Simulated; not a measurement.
Consider the substitution at a C–C bond: `CC(N)(F)S` + NH₃ → `NC(N)(F)S` + CH₄.

Isolated molecules relaxed with PBE0-D4/def2-TZVP; ΔE leaves out vibrations. CBS: MP2 limit from def2 TZ/QZ plus the TZ coupled-cluster correction, frozen cores. This one scheme is used for every species. Functionals use def2-TZVPP. One conformer a species, not always the lowest.

`CC(N)(F)S`:

Z-matrix (Å, degrees):
```
C
C 1 1.509
H 1 1.089 2 110.1
H 1 1.094 2 109.5 3 -119.1
H 1 1.089 2 110.1 3 120.5
N 2 1.407 1 111.8 3 179.6
F 2 1.407 1 106.5 3 57.0
S 2 1.825 1 113.4 3 -60.8
H 6 1.011 2 111.9 1 -50.1
H 6 1.011 2 112.0 1 -174.7
H 8 1.342 2 95.0 1 73.8
```

NH₃:

Cartesian coordinates in Å:
```
N 0.134 0.165 -0.186
H -0.757 0.558 0.093
H -0.054 -0.755 -0.566
H 0.677 0.032 0.659
```

`NC(N)(F)S`:

Cartesian coordinates in Å:
```
N 0.516 0.647 -0.977
C 0.179 -0.021 0.214
N -0.835 -0.972 -0.006
F 1.332 -0.643 0.781
S -0.277 1.152 1.535
H 0.775 -0.002 -1.710
H 1.270 1.300 -0.818
H -0.580 -1.628 -0.735
H -1.044 -1.472 0.846
H -1.337 1.638 0.870
```

CH₄:

Cartesian coordinates in Å:
```
C 0.000 0.000 0.000
H -1.027 -0.362 0.035
H 0.342 0.221 1.011
H 0.046 0.905 -0.605
H 0.639 -0.764 -0.441
```

```json
{"level": "LDA (SPW92)", "ΔE (kJ/mol)": "0.1"}
{"level": "r2SCAN-D4", "ΔE (kJ/mol)": "2.7"}
{"level": "PBE0-D4", "ΔE (kJ/mol)": "4.5"}
{"level": "BHLYP-D4", "ΔE (kJ/mol)": "4.8"}
{"level": "BHLYP", "ΔE (kJ/mol)": "3.7"}
{"level": "HF/def2-SVP", "ΔE (kJ/mol)": "-8.1"}
{"level": "CCSD(T)/def2-TZVPP", "ΔE (kJ/mol)": "8.7"}
{"level": "HF/CBS(def2)", "ΔE (kJ/mol)": "4.9"}
```

What does CCSD(T)/CBS give? (Estimate.)

Computed: +11.7 kJ/mol. The listed levels differ from it by -11.6, -9.0, -7.2, -6.9, -8.0, -19.8, -3.0, -6.8 kJ/mol.

Largest T1 diagnostic among the species: 0.011.

At CCSD(T), def2-SVP lies −16.7 kJ/mol from the extrapolated value and def2-TZVPP −3.0 kJ/mol. In def2-TZVPP, CCSD(T) changes the Hartree–Fock value by +4.8 kJ/mol (the triples alone add −0.4 kJ/mol) and MP2 changes it by +6.1 kJ/mol.

CCSD(T)/CBS has its own doubt, a few kJ/mol and more with outer-core shells, so smaller differences from it don't rank the levels.

Wall-clock times of runs on species here (4 to 11 atoms): PBE0-D4/def2-TZVPP single point (4 runs), 0.25 to 2.8 s each; BHLYP-D4/def2-TZVPP single point (4 runs), 0.25 to 2.4 s each; CCSD(T)/def2-SVP single point (4 runs), 0.2 to 4.1 s each; PBE0-D4/def2-TZVP relaxation (4 runs), 0.85 to 20 s each; CCSD(T)/def2-TZVPP single point (4 runs), 0.55 s to 1.9 min each; PBE0-D4/def2-TZVP vibrational analysis (4 runs), 1.7 s to 1.9 min each. They ran on 2 to 4 threads of various AMD EPYC and Intel Xeon processors (where recorded). Some hosts were shared with other jobs. The program was a development build.
